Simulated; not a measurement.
Wavefunction ladder for C2H2ClF (`C=C(F)Cl`)

```xyz
6

C     0.2537    0.7179    0.0744
C    -0.1830   -0.5085   -0.1295
F    -0.4050   -0.9975   -1.3399
Cl   -0.5309   -1.6533    1.0908
H     0.4430    1.3629   -0.7726
H     0.4221    1.0786    1.0768
```

The species carries charge 0 and has multiplicity 1. The structure was optimised at the PBE0-D4/def2-TZVP level. Frozen core, restricted reference. CBS rows extrapolate triple and quadruple zeta; past MP2 they add the triple-zeta difference.

| basis | HF (Eh) | MP2 corr. |
| --- | --- | --- |
| def2-SVP | -635.51368 | -0.58075 |
| def2-TZVPP | -635.88829 | -0.75543 |
| def2-QZVPP | -635.90877 | -0.81979 |

Question: Estimate the CCSD correlation energy and the (T) correction in each basis where they were run (hartree).

Answer: 
```
     basis  CCSD corr.       (T)
  def2-SVP    -0.61136  -0.01719
def2-TZVPP    -0.78300  -0.03258
 CBS(def2)    -0.89504     as TZ
```

Wall times of runs on this molecule (6 atoms): PBE0-D4/def2-SVP single point, 1.9 s; PBE0-D4/def2-QZVPP single point, 10 s; MP2/def2-QZVPP single point, 21 s; PBE0-D4/def2-TZVP vibrational analysis, 73 s. They ran on 2 threads (processor not recorded). The program was a development build.
